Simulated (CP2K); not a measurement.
# One shape, several levels: C2H5N (ethanimine)

We compute a comparison of 3 runs (BLYP-D3(BJ)/DZVP-MOLOPT-SR-GTH, PBE/DZVP-MOLOPT-SR-GTH, PBE/TZV2P-MOLOPT-PBE-GTH) of C2H5N (ethanimine). 

The calculation is run with CP2K 2026.2.

**1. The system as given**

The species is C2H5N (8 atoms), meant as a singlet with charge 0. SMILES: `[H]/N=C\C`. Geometry: relaxed at PBE0-D4/def2-TZVP.

Bond lengths: C1–C2 1.493 Å, C2–N3 1.263 Å, C1–H4 1.094 Å, C1–H5 1.092 Å, C1–H6 1.094 Å, C2–H7 1.095 Å, N3–H8 1.023 Å. Angles: C1–C2–N3 127.9°, C1–C2–H7 115.5°, N3–C2–H7 116.6°, C2–C1–H4 110.3°, C2–C1–H5 111.6°, C2–C1–H6 110.3°, C2–N3–H8 110.6°, H4–C1–H5 109.0°, H4–C1–H6 106.6°, H5–C1–H6 108.9°.

**2. The energy at BLYP-D3(BJ)/DZVP-MOLOPT-SR-GTH (core potential) (run 1)**

Contents of gas.inp:

```
&GLOBAL
  PROJECT_NAME gas
  RUN_TYPE ENERGY
  PRINT_LEVEL MEDIUM
&END GLOBAL

&FORCE_EVAL
  METHOD Quickstep
  &DFT
    BASIS_SET_FILE_NAME BASIS_MOLOPT
    POTENTIAL_FILE_NAME GTH_POTENTIALS
    &QS
      METHOD GPW
      EPS_DEFAULT 1.0E-10
    &END QS
    &MGRID
      CUTOFF 400
      REL_CUTOFF 50
      NGRIDS 4
    &END MGRID
    &POISSON
      PERIODIC NONE
      POISSON_SOLVER WAVELET
    &END POISSON
    &SCF
      SCF_GUESS ATOMIC
      EPS_SCF 1.0E-06
      MAX_SCF 80
      ADDED_MOS 5
      &DIAGONALIZATION
        ALGORITHM STANDARD
      &END DIAGONALIZATION
      &MIXING
        METHOD DIRECT_P_MIXING
        ALPHA 0.4
      &END MIXING
    &END SCF
    &XC
      &XC_FUNCTIONAL BLYP
      &END XC_FUNCTIONAL
      &VDW_POTENTIAL
        POTENTIAL_TYPE PAIR_POTENTIAL
        &PAIR_POTENTIAL
          TYPE DFTD3(BJ)
          PARAMETER_FILE_NAME dftd3.dat
          REFERENCE_FUNCTIONAL BLYP
          R_CUTOFF 15
        &END PAIR_POTENTIAL
      &END VDW_POTENTIAL
    &END XC
    &PRINT
      &MOMENTS
        PERIODIC F
        REFERENCE COM
        MAX_MOMENT 1
      &END MOMENTS
      &MO ON
        ENERGIES T
        OCCUPATION_NUMBERS T
        NDIGITS 6
        &EACH
          QS_SCF 0
        &END EACH
        ADD_LAST NUMERIC
      &END MO
      &HIRSHFELD OFF
      &END HIRSHFELD
    &END PRINT
  &END DFT
  &SUBSYS
    &CELL
      ABC 13.3 13.3 13.3
      PERIODIC NONE
    &END CELL
    &COORD
      UNIT bohr
      C     -0.8904389     1.1185289    -0.5971535
      C      1.2530774    -0.3231432     0.5372491
      N      1.3186509    -2.6361679     1.1217414
      H     -0.3182299     1.9517091    -2.4012750
      H     -2.5365794    -0.0857936    -0.9074465
      H     -1.4299558     2.6887023     0.6357039
      H      2.9704605     0.7742208     0.9004545
      H     -0.3669848    -3.4878675     0.7107260
    &END COORD
    &TOPOLOGY
      &CENTER_COORDINATES
      &END CENTER_COORDINATES
    &END TOPOLOGY
    &KIND C
      BASIS_SET DZVP-MOLOPT-SR-GTH-q4
      POTENTIAL GTH-BLYP-q4
    &END KIND
    &KIND N
      BASIS_SET DZVP-MOLOPT-SR-GTH-q5
      POTENTIAL GTH-BLYP-q5
    &END KIND
    &KIND H
      BASIS_SET DZVP-MOLOPT-SR-GTH-q1
      POTENTIAL GTH-BLYP-q1
    &END KIND
  &END SUBSYS
&END FORCE_EVAL
```

Run with:

```
OMP_NUM_THREADS=1 cp2k.psmp gas.inp > gas.out
```

Output:

```text
CP2K| version string:                                       CP2K version 2026.2
[...]
 GLOBAL| Method name                                                        CP2K
[...]
 GLOBAL| Run type                                                         ENERGY
[...]
 DFT| Spin restricted Kohn-Sham (RKS) calculation                            RKS
 DFT| Multiplicity                                                             1
[...]
 DFT| Charge                                                                   0
[...]
 FUNCTIONAL| BECKE88:
 FUNCTIONAL| LYP:
[...]
 QS| Method:                                                                 GPW
[...]
 QS| Density cutoff [a.u.]:                                                200.0
[...]
 QS| Relative density cutoff [a.u.]:                                        25.0
[...]
                             - Atoms:                                          8
[...]
                             - Spherical basis functions:                     64
[...]
 Number of electrons:                                                         18
[...]
     1 P_Mix/Diag. 0.40E+00    3.2     0.90950825       -23.3955099992 -2.34E+01
[...]
  *** SCF run converged in    14 steps ***
[...]
  Overlap energy of the core charge distribution:               0.00000169597340
  Self energy of the core charge distribution:                -58.68575229638380
  Core Hamiltonian energy:                                     18.26591311524564
  Hartree energy:                                              23.94146050002479
  Exchange-correlation energy:                                 -7.73120810752348
  Dispersion energy:                                           -0.00855595287654
  Total energy:                                               -24.21814104553998
[...]
 ENERGY| Total FORCE_EVAL ( QS ) energy [hartree]            -24.218141045539976
[...]
```

Wall time 41 s (1 thread of Arm Neoverse V2, shared host); peak memory 1.5 GiB.

**3. A single-point energy at PBE/DZVP-MOLOPT-SR-GTH (core potential) (run 2)**

Contents of molecule.xyz:

```xyz
8

C     -0.471200     0.591900    -0.316000
C      0.663100    -0.171000     0.284300
N      0.697800    -1.395000     0.593600
H     -0.168400     1.032800    -1.270700
H     -1.342300    -0.045400    -0.480200
H     -0.756700     1.422800     0.336400
H      1.571900     0.409700     0.476500
H     -0.194200    -1.845700     0.376100
```

Contents of molecule.inp:

```
&FORCE_EVAL
    METHOD QUICKSTEP
    &DFT
        BASIS_SET_FILE_NAME BASIS_MOLOPT
        POTENTIAL_FILE_NAME GTH_POTENTIALS
        # Quickstep
        &QS
            METHOD GPW
            EPS_DEFAULT 1.0E-10
        &END QS
        &MGRID
            CUTOFF 400
            REL_CUTOFF 50
            NGRIDS 4
        &END MGRID
        # isolated system
        &POISSON
            PERIODIC NONE
            POISSON_SOLVER WAVELET
        &END POISSON
        &SCF
            SCF_GUESS ATOMIC
            EPS_SCF 1.0E-06
            MAX_SCF 30
            &OT
                MINIMIZER DIIS
                PRECONDITIONER FULL_ALL
            &END OT
            &OUTER_SCF
                EPS_SCF 1.0E-06
                MAX_SCF 10
            &END OUTER_SCF
        &END SCF
        # functional
        &XC
            &XC_FUNCTIONAL PBE
            &END XC_FUNCTIONAL
        &END XC
        # extra output
        &PRINT
            &MOMENTS
                PERIODIC F
                REFERENCE COM
                MAX_MOMENT 1
            &END MOMENTS
            &MO_CUBES
                NLUMO 1
                NHOMO -1
                WRITE_CUBE F
            &END MO_CUBES
            &HIRSHFELD OFF
            &END HIRSHFELD
        &END PRINT
    &END DFT
    # atoms, cell and kinds
    &SUBSYS
        &CELL
            ABC 13.3 13.3 13.3
            PERIODIC NONE
        &END CELL
        &TOPOLOGY
            COORD_FILE_NAME molecule.xyz
            COORD_FILE_FORMAT XYZ
            &CENTER_COORDINATES
            &END CENTER_COORDINATES
        &END TOPOLOGY
        &KIND C
            BASIS_SET DZVP-MOLOPT-SR-GTH-q4
            POTENTIAL GTH-PBE-q4
        &END KIND
        &KIND N
            BASIS_SET DZVP-MOLOPT-SR-GTH-q5
            POTENTIAL GTH-PBE-q5
        &END KIND
        &KIND H
            BASIS_SET DZVP-MOLOPT-SR-GTH-q1
            POTENTIAL GTH-PBE-q1
        &END KIND
    &END SUBSYS
&END FORCE_EVAL

&GLOBAL
    PROJECT_NAME molecule
    RUN_TYPE ENERGY
    PRINT_LEVEL MEDIUM
&END GLOBAL
```

Run with:

```
OMP_NUM_THREADS=1 cp2k.psmp -i molecule.inp -o molecule.out
```

Output:

```text
CP2K| version string:                                       CP2K version 2026.2
[...]
 GLOBAL| Method name                                                        CP2K
[...]
 GLOBAL| Run type                                                         ENERGY
[...]
 DFT| Spin restricted Kohn-Sham (RKS) calculation                            RKS
 DFT| Multiplicity                                                             1
[...]
 DFT| Charge                                                                   0
[...]
 FUNCTIONAL| PBE:
 QS| Method:                                                                 GPW
[...]
 QS| Density cutoff [a.u.]:                                                200.0
[...]
 QS| Relative density cutoff [a.u.]:                                        25.0
[...]
                             - Atoms:                                          8
[...]
                             - Spherical basis functions:                     64
[...]
 Number of electrons:                                                         18
[...]
     1 OT DIIS     0.15E+00    3.4     0.23428834       -22.2789219117 -2.23E+01
[...]
    25 OT DIIS     0.15E+00    3.0     0.00000080       -24.2751252343 -2.65E-11
  *** SCF run converged in    25 steps ***
[...]
  Overlap energy of the core charge distribution:               0.00000176236937
  Self energy of the core charge distribution:                -58.57300448762278
  Core Hamiltonian energy:                                     18.17571819646657
  Hartree energy:                                              23.91882921360198
  Exchange-correlation energy:                                 -7.79666991910962
  Total energy:                                               -24.27512523429446
[...]
 HOMO - LUMO gap [eV] :    4.895918
 ENERGY| Total FORCE_EVAL ( QS ) energy [hartree]            -24.275125234294464
[...]
```

Wall time 77 s (1 thread of Arm Neoverse V2, shared host); peak memory 1.4 GiB.

**4. The energy at PBE/TZV2P-MOLOPT-PBE-GTH (core potential) (run 3)**

Contents of calc.inp:

```
&FORCE_EVAL
  METHOD Quickstep
  &DFT
    BASIS_SET_FILE_NAME BASIS_MOLOPT_UZH
    POTENTIAL_FILE_NAME POTENTIAL_UZH
    &QS
      METHOD GPW
      EPS_DEFAULT 1.0E-10
    &END QS
    &MGRID
      CUTOFF 400
      REL_CUTOFF 50
      NGRIDS 4
    &END MGRID
    &POISSON
      PERIODIC NONE
      POISSON_SOLVER WAVELET
    &END POISSON
    &SCF
      SCF_GUESS ATOMIC
      EPS_SCF 1.0E-06
      MAX_SCF 30
      &OT
        MINIMIZER DIIS
        PRECONDITIONER FULL_ALL
      &END OT
      &OUTER_SCF
        EPS_SCF 1.0E-06
        MAX_SCF 10
      &END OUTER_SCF
    &END SCF
    &XC
      &XC_FUNCTIONAL PBE
      &END XC_FUNCTIONAL
    &END XC
    &PRINT
      &MOMENTS
        PERIODIC F
        REFERENCE COM
        MAX_MOMENT 1
      &END MOMENTS
      &MO_CUBES
        NLUMO 3
        NHOMO -1
        WRITE_CUBE F
      &END MO_CUBES
      &HIRSHFELD OFF
      &END HIRSHFELD
    &END PRINT
  &END DFT
  &SUBSYS
    &CELL
      ABC 13.3 13.3 13.3
      PERIODIC NONE
    &END CELL
    &COORD
      C      6.064000     7.453350     6.672550
      C      7.198300     6.690450     7.272850
      N      7.233000     5.466450     7.582150
      H      6.366800     7.894250     5.717850
      H      5.192900     6.816050     6.508350
      H      5.778500     8.284250     7.324950
      H      8.107100     7.271150     7.465050
      H      6.341000     5.015750     7.364650
    &END COORD
    &KIND C
      BASIS_SET TZV2P-MOLOPT-PBE-GTH-q4
      POTENTIAL GTH-PBE-q4
    &END KIND
    &KIND N
      BASIS_SET TZV2P-MOLOPT-PBE-GTH-q5
      POTENTIAL GTH-PBE-q5
    &END KIND
    &KIND H
      BASIS_SET TZV2P-MOLOPT-PBE-GTH-q1
      POTENTIAL GTH-PBE-q1
    &END KIND
  &END SUBSYS
&END FORCE_EVAL
&GLOBAL
  PROJECT calc
  RUN_TYPE ENERGY
  PRINT_LEVEL MEDIUM
&END GLOBAL
```

Run with:

```
OMP_NUM_THREADS=1 cp2k.psmp calc.inp > calc.out
```

Output:

```text
CP2K| version string:                                       CP2K version 2026.2
[...]
 GLOBAL| Method name                                                        CP2K
[...]
 GLOBAL| Run type                                                         ENERGY
[...]
 DFT| Spin restricted Kohn-Sham (RKS) calculation                            RKS
 DFT| Multiplicity                                                             1
[...]
 DFT| Charge                                                                   0
[...]
 FUNCTIONAL| PBE:
 QS| Method:                                                                 GPW
[...]
 QS| Density cutoff [a.u.]:                                                200.0
[...]
 QS| Relative density cutoff [a.u.]:                                        25.0
[...]
                             - Atoms:                                          8
[...]
                             - Spherical basis functions:                    157
[...]
 Number of electrons:                                                         18
[...]
     1 OT DIIS     0.15E+00    3.5     0.16771660       -21.2184914589 -2.12E+01
[...]
     5 OT DIIS     0.15E+00    3.0     0.00000024       -24.2771626383 -1.45E-10
  *** SCF run converged in     5 steps ***
[...]
  Overlap energy of the core charge distribution:               0.00000179912322
  Self energy of the core charge distribution:                -58.54246032186245
  Core Hamiltonian energy:                                     18.16785497161667
  Hartree energy:                                              23.89022531295379
  Exchange-correlation energy:                                 -7.79278440014628
  Total energy:                                               -24.27716263831505
[...]
 HOMO - LUMO gap [eV] :    4.852225
 ENERGY| Total FORCE_EVAL ( QS ) energy [hartree]            -24.277162638315048
[...]
```

Run time: 1.8 min. Hardware: 1 thread of Arm Neoverse V2, shared host; peak memory 1.4 GiB.

**5. The series**

| run | level | core potential | iteration cap | energy (Eh) | dipole moment (D) | HOMO energy (eV) | LUMO energy (eV) | wall time |
| --- | --- | --- | --- | --- | --- | --- | --- | --- |
| 1 | BLYP-D3(BJ)/DZVP-MOLOPT-SR-GTH (core potential) | GTH-BLYP | 80 | -24.218141 | 2.53 | -5.84 | -0.83 | 41 s |
| 2 | PBE/DZVP-MOLOPT-SR-GTH (core potential) | GTH-PBE | 30 | -24.275125 | 2.54 | -5.95 | -1.05 | 77 s |
| 3 | PBE/TZV2P-MOLOPT-PBE-GTH (core potential) | GTH-PBE | 30 | -24.277163 | 2.52 | -5.98 | -1.13 | 1.8 min |

**6. Outcome**

```
            quantity         value
 run 3: total energy  -24.27716 Eh
run 3: dipole moment        2.52 D
  run 3: HOMO energy      -5.98 eV
  run 3: LUMO energy      -1.13 eV
run 3: HOMO–LUMO gap       4.85 eV
```

What this shows: The dipole moment (its size) runs from 2.52 D (PBE/TZV2P-MOLOPT-PBE-GTH) to 2.54 D (PBE/DZVP-MOLOPT-SR-GTH). The HOMO–LUMO gap runs from 4.85 eV (PBE/TZV2P-MOLOPT-PBE-GTH) to 5.01 eV (BLYP-D3(BJ)/DZVP-MOLOPT-SR-GTH). The two ends differ in method and basis. Totals of different functionals can't be ranked against each other. All runs together took 3.8 min, the longest 1.8 min.
